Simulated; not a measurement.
System: BiOCl (P4/nmm, No. 129). Method: PBE-D3(BJ) (plane waves, PAW).

Numerical settings: plane-wave cutoff 500 eV, scalar-relativistic PAW data made under PBE.

Computed at the level's own relaxed cell.

**Question.** What does this level give for the volume per atom, lattice parameter a and lattice parameter c?

**Answer.** 
volume per atom: 18.70 Å³/atom
lattice parameter a: 3.906 Å
lattice parameter c: 7.353 Å

Spin–orbit coupling is not included; it can shift volumes and moduli of such heavy elements.

The computed numbers hold no vibrational or temperature effects.
